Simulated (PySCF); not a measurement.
Donors bound to In(F)3. All species are isolated molecules in the gas phase. One relaxed conformer stands for each flexible species; it need not be the lowest. Strings in code marks are SMILES.

The T1 excitation (TDA) from two functionals at the same geometries (PBE0-D4/def2-SVP), both in PySCF: PBE-D3(BJ)/def2-TZVP and PBE0-D4/def2-TZVP. Excitations are Tamm–Dancoff values on a coarser integration grid. The basis has no diffuse functions, so Rydberg states are missing or too high.

```
species                                  PBE-D3(BJ)/def2-TZVP (eV)  PBE0-D4/def2-TZVP (eV)
---------------------------------------  -------------------------  ----------------------
adduct with NH3 ([In(F)3(NH3)])                               5.08                    6.07
adduct with O(CH3)2 ([In(F)3(O(CH3)2)])                       4.68                    5.90
free base O(CH3)2 (`COC`)                                     6.25                    7.09
free base CH3OH (`CO`)                                        6.16                    6.79
```

Over these rows, drawn at random from the members with no instability flagged (it was tested for open shells, ions and some series alone), PBE minus PBE0-D4: mean -0.92 eV, from -1.22 eV to -0.63 eV.
